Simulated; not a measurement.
**Nudged elastic band run: C$_{3}$H$_{6}$O$_{2}$**

The input (input.yaml):

```yaml
crystal:
  periodic: [false, false, false]
  atoms:
    - { symbol: C, position_ang: [-1.361694, 0.78399, 0.623151] }
    - { symbol: O, position_ang: [-0.642801, 1.154614, -0.512841] }
    - { symbol: C, position_ang: [0.423071, 0.395222, -0.848405] }
    - { symbol: C, position_ang: [0.880871, -0.690707, -0.208782] }
    - { symbol: O, position_ang: [1.978163, -1.353202, -0.675598] }
    - { symbol: H, position_ang: [-2.181003, 1.505091, 0.741847] }
    - { symbol: H, position_ang: [-0.730273, 0.80558, 1.532191] }
    - { symbol: H, position_ang: [-1.789461, -0.232132, 0.523265] }
    - { symbol: H, position_ang: [0.923949, 0.758788, -1.748975] }
    - { symbol: H, position_ang: [0.406675, -1.084628, 0.694932] }
    - { symbol: H, position_ang: [2.157803, -2.099416, -0.100086] }
basis:
  gaussian: { orbitals: def2-SVP }
hamiltonian:
  xc: pbe0
neb:
  order_check: false
  images: 9
  f_tol: 0.05
  max_iterations: 60
  final_atoms:
    - { symbol: C, position_ang: [-1.35832953, 0.79890307, 0.62867792] }
    - { symbol: O, position_ang: [-0.61867846, 1.16098788, -0.49836674] }
    - { symbol: C, position_ang: [0.42730004, 0.37780984, -0.83169965] }
    - { symbol: C, position_ang: [0.83096914, -0.74836374, -0.22586469] }
    - { symbol: O, position_ang: [1.85310352, -1.48135682, -0.75722638] }
    - { symbol: H, position_ang: [-2.15921557, 1.54057551, 0.74605783] }
    - { symbol: H, position_ang: [-0.73500374, 0.7966341, 1.54290601] }
    - { symbol: H, position_ang: [-1.81087098, -0.20448186, 0.51467717] }
    - { symbol: H, position_ang: [0.95288819, 0.74265571, -1.71787844] }
    - { symbol: H, position_ang: [0.3313913, -1.15721252, 0.65918798] }
    - { symbol: H, position_ang: [2.35174609, -1.88295118, -0.03977201] }
  initial_path:
    images:
      - { positions_ang: [[-1.361694, 0.78399, 0.623151], [-0.642801, 1.154614, -0.512841], [0.423071, 0.395222, -0.848405], [0.880871, -0.690707, -0.208782], [1.978163, -1.353202, -0.675598], [-2.181003, 1.505091, 0.741847], [-0.730273, 0.80558, 1.532191], [-1.789461, -0.232132, 0.523265], [0.923949, 0.758788, -1.748975], [0.406675, -1.084628, 0.694932], [2.157803, -2.099416, -0.100086]] }
      - { positions_ang: [[-1.37065901, 0.78105722, 0.63244469], [-0.68650042, 1.15129447, -0.52761706], [0.37576955, 0.39480458, -0.87481922], [0.88162916, -0.67452159, -0.23703842], [1.96188662, -1.33799035, -0.7180583], [-2.20477194, 1.50578776, 0.75723888], [-0.72887211, 0.83456746, 1.52280121], [-1.79424738, -0.22430129, 0.54584143], [1.04571935, 0.65783724, -1.63779264], [0.42720092, -1.07169583, 0.68418633], [2.15814526, -2.07363967, -0.1264879]] }
      - { positions_ang: [[-1.37962403, 0.77812444, 0.64173839], [-0.73019985, 1.14797493, -0.54239312], [0.3284681, 0.39438716, -0.90123344], [0.88238732, -0.65833618, -0.26529484], [1.94561023, -1.32277869, -0.7605186], [-2.22854087, 1.50648451, 0.77263075], [-0.72747122, 0.86355493, 1.51341143], [-1.79903375, -0.21647057, 0.56841786], [1.1674897, 0.55688648, -1.52661028], [0.44772684, -1.05876367, 0.67344066], [2.15848753, -2.04786333, -0.15288981]] }
      - { positions_ang: [[-1.38858904, 0.77519166, 0.65103208], [-0.77389927, 1.1446554, -0.55716918], [0.28116664, 0.39396974, -0.92764766], [0.88314548, -0.64215078, -0.29355125], [1.92933385, -1.30756704, -0.8029789], [-2.25230981, 1.50718127, 0.78802263], [-0.72607033, 0.89254239, 1.50402164], [-1.80382013, -0.20863986, 0.59099428], [1.28926005, 0.45593572, -1.41542792], [0.46825276, -1.0458315, 0.66269498], [2.15882979, -2.022087, -0.17929171]] }
      - { positions_ang: [[-1.39755405, 0.77225888, 0.66032578], [-0.81759869, 1.14133586, -0.57194524], [0.23386519, 0.39355232, -0.95406188], [0.88390364, -0.62596537, -0.32180767], [1.91305747, -1.29235538, -0.8454392], [-2.27607875, 1.50787803, 0.8034145], [-0.72466944, 0.92152986, 1.49463185], [-1.80860651, -0.20080914, 0.61357071], [1.41103041, 0.35498496, -1.30424555], [0.48877868, -1.03289934, 0.65194931], [2.15917206, -1.99631067, -0.20569362]] }
      - { positions_ang: [[-1.40651906, 0.7693261, 0.66961947], [-0.86129811, 1.13801633, -0.5867213], [0.18656374, 0.3931349, -0.9804761], [0.88466179, -0.60977996, -0.35006409], [1.89678108, -1.27714373, -0.8878995], [-2.29984769, 1.50857478, 0.81880638], [-0.72326855, 0.95051732, 1.48524207], [-1.81339288, -0.19297843, 0.63614714], [1.53280076, 0.2540342, -1.19306319], [0.5093046, -1.01996717, 0.64120364], [2.15951432, -1.97053434, -0.23209552]] }
      - { positions_ang: [[-1.39688116, 0.77524149, 0.66143116], [-0.81277418, 1.14261064, -0.56905038], [0.234711, 0.39006989, -0.95072081], [0.87392326, -0.63749672, -0.32522421], [1.88804557, -1.31798635, -0.86176487], [-2.27172126, 1.51497493, 0.80425667], [-0.72561559, 0.91974068, 1.49677485], [-1.8128885, -0.19527911, 0.61185315], [1.41681825, 0.3517585, -1.29802624], [0.47372194, -1.04741624, 0.64480051], [2.19796068, -1.9530177, -0.19363082]] }
      - { positions_ang: [[-1.38724325, 0.78115689, 0.65324285], [-0.76425025, 1.14720495, -0.55137947], [0.28285826, 0.38700488, -0.92096552], [0.86318473, -0.66521347, -0.30038433], [1.87931006, -1.35882897, -0.83563025], [-2.24359484, 1.52137508, 0.78970696], [-0.72796263, 0.88896403, 1.50830764], [-1.81238412, -0.1975798, 0.58755915], [1.30083573, 0.4494828, -1.40298929], [0.43813928, -1.07486531, 0.64839738], [2.23640703, -1.93550107, -0.15516612]] }
      - { positions_ang: [[-1.37760535, 0.78707228, 0.64505454], [-0.71572632, 1.15179926, -0.53370856], [0.33100552, 0.38393987, -0.89121023], [0.8524462, -0.69293023, -0.27554445], [1.87057454, -1.39967158, -0.80949563], [-2.21546842, 1.52777522, 0.77515725], [-0.73030966, 0.85818739, 1.51984043], [-1.81187974, -0.19988049, 0.56326516], [1.18485322, 0.5472071, -1.50795234], [0.40255662, -1.10231438, 0.65199424], [2.27485338, -1.91798444, -0.11670142]] }
      - { positions_ang: [[-1.36796744, 0.79298768, 0.63686623], [-0.66720239, 1.15639357, -0.51603765], [0.37915278, 0.38087485, -0.86145494], [0.84170767, -0.72064698, -0.25070457], [1.86183903, -1.4405142, -0.783361], [-2.18734199, 1.53417537, 0.76060754], [-0.7326567, 0.82741074, 1.53137322], [-1.81137536, -0.20218117, 0.53897117], [1.06887071, 0.64493141, -1.61291539], [0.36697396, -1.12976345, 0.65559111], [2.31329974, -1.90046781, -0.07823672]] }
      - { positions_ang: [[-1.35832953, 0.79890307, 0.62867792], [-0.61867846, 1.16098788, -0.49836674], [0.42730004, 0.37780984, -0.83169965], [0.83096914, -0.74836374, -0.22586469], [1.85310352, -1.48135682, -0.75722638], [-2.15921557, 1.54057551, 0.74605783], [-0.73500374, 0.7966341, 1.54290601], [-1.81087098, -0.20448186, 0.51467717], [0.95288819, 0.74265571, -1.71787844], [0.3313913, -1.15721252, 0.65918798], [2.35174609, -1.88295118, -0.03977201]] }
```

Run as:

```bash
$ dft run input.yaml --threads 2 --pin off --max-ram 3072MiB --backend cpu --events-out ev --progress --plain --runs-dir out
```

Output, in part (warnings, iteration lines, the closing report on the highest movable image, with atoms numbered from 0):

```
NEB end point (image 0): max|allowed force component| = 8.203e-3 eV/Å (the criterion of neb.relax_end_points is 1.000e-2)
NEB end point (image 10): max|allowed force component| = 5.899e-3 eV/Å (the criterion of neb.relax_end_points is 1.000e-2)
NEB iter   1: max|band force component| = 6.135e0 eV/Å  barrier→ = 4.2892 eV  barrier← = 4.2966 eV  Δτ_max = 0.2000 Å  (297 SCF iters)
NEB iter   2: max|band force component| = 3.901e0 eV/Å  barrier→ = 2.3458 eV  barrier← = 2.3533 eV  Δτ_max = 0.1992 Å  (264 SCF iters)
NEB iter   3: max|band force component| = 2.666e0 eV/Å  barrier→ = 1.4308 eV  barrier← = 1.4382 eV  Δτ_max = 0.1762 Å  (278 SCF iters)
NEB iter   4: max|band force component| = 1.624e0 eV/Å  barrier→ = 0.7944 eV  barrier← = 0.8018 eV  Δτ_max = 0.1917 Å  (263 SCF iters)
NEB iter   5: max|band force component| = 1.237e0 eV/Å  barrier→ = 0.2898 eV  barrier← = 0.2973 eV  Δτ_max = 0.1994 Å  (268 SCF iters)
NEB iter   6: max|band force component| = 5.787e-1 eV/Å  barrier→ = 0.0635 eV  barrier← = 0.0709 eV  Δτ_max = 0.1627 Å  (253 SCF iters)
NEB iter   7: max|band force component| = 7.341e-1 eV/Å  barrier→ = 0.0180 eV  barrier← = 0.0255 eV  Δτ_max = 0.0859 Å  (261 SCF iters)
NEB iter   8: max|band force component| = 5.280e-1 eV/Å  barrier→ = 0.0127 eV  barrier← = 0.0202 eV  Δτ_max = 0.0853 Å  (259 SCF iters)
NEB iter   9: max|band force component| = 2.142e-1 eV/Å  barrier→ = -0.0007 eV  barrier← = 0.0068 eV  CI = image 2  Δτ_max = 0.1133 Å  (261 SCF iters)
NEB iter  10: max|band force component| = 3.619e-1 eV/Å  barrier→ = 0.0023 eV  barrier← = 0.0098 eV  CI = image 5  Δτ_max = 0.0404 Å  (267 SCF iters)
NEB iter  11: max|band force component| = 1.164e-1 eV/Å  barrier→ = -0.0003 eV  barrier← = 0.0072 eV  CI = image 1  Δτ_max = 0.0572 Å  (272 SCF iters)
NEB iter  12: max|band force component| = 1.078e-1 eV/Å  barrier→ = -0.0001 eV  barrier← = 0.0074 eV  CI = image 1  Δτ_max = 0.0110 Å  (265 SCF iters)
NEB iter  13: max|band force component| = 7.896e-2 eV/Å  barrier→ = -0.0000 eV  barrier← = 0.0074 eV  CI = image 1  Δτ_max = 0.0152 Å  (252 SCF iters)
NEB iter  14: max|band force component| = 4.824e-2 eV/Å  barrier→ = -0.0000 eV  barrier← = 0.0074 eV  CI = image 1  Δτ_max = 0.0000 Å  (490 SCF iters)
Total energy: -7287.81838105 eV, -267.8223856428 hartree
Atom 0 at    -1.360937     0.784381     0.623445 Å, force    -0.000137    -0.001097     0.002330 eV/Å
Atom 1 at    -0.641415     1.156028    -0.511705 Å, force    -0.001329     0.001567    -0.003090 eV/Å
Atom 2 at     0.423512     0.395572    -0.848389 Å, force    -0.002317    -0.001965     0.004268 eV/Å
Atom 3 at     0.878832    -0.692555    -0.210835 Å, force     0.005206     0.002951     0.000685 eV/Å
Atom 4 at     1.972072    -1.359488    -0.680832 Å, force    -0.003623    -0.001383    -0.002094 eV/Å
Atom 5 at    -2.181127     1.504506     0.741850 Å, force    -0.000056    -0.000083    -0.000041 eV/Å
Atom 6 at    -0.730498     0.806168     1.533182 Å, force     0.000419    -0.000089    -0.000844 eV/Å
Atom 7 at    -1.787619    -0.232157     0.522813 Å, force    -0.000412     0.000483     0.000017 eV/Å
Atom 8 at     0.924120     0.759940    -1.748688 Å, force     0.003054    -0.000439    -0.001203 eV/Å
Atom 9 at     0.404366    -1.086347     0.692737 Å, force    -0.001475    -0.001712    -0.000737 eV/Å
Atom 10 at     2.163994    -2.092848    -0.092879 Å, force     0.000671     0.001767     0.000709 eV/Å
Dipole moment:    -0.104765    -0.322662     0.453641 e Å
```

The forces met the threshold. The highest image is an end point: on this band no image between the ends rises above it.

Final band:

```
image  path coordinate (Å)  energy (kcal/mol)
    0                 0.00                0.0
    1                 0.02                0.0
    2                 0.06                0.0
    3                 0.10                0.0
    4                 0.15                0.0
    5                 0.19               -0.1
    6                 0.24               -0.1
    7                 0.28               -0.1
    8                 0.32               -0.2
    9                 0.37               -0.2
   10                 0.41               -0.2
```

Time of the run: 7.9 min on 2 threads of Arm Neoverse N1, on a shared host, peak memory 0.22 GiB.
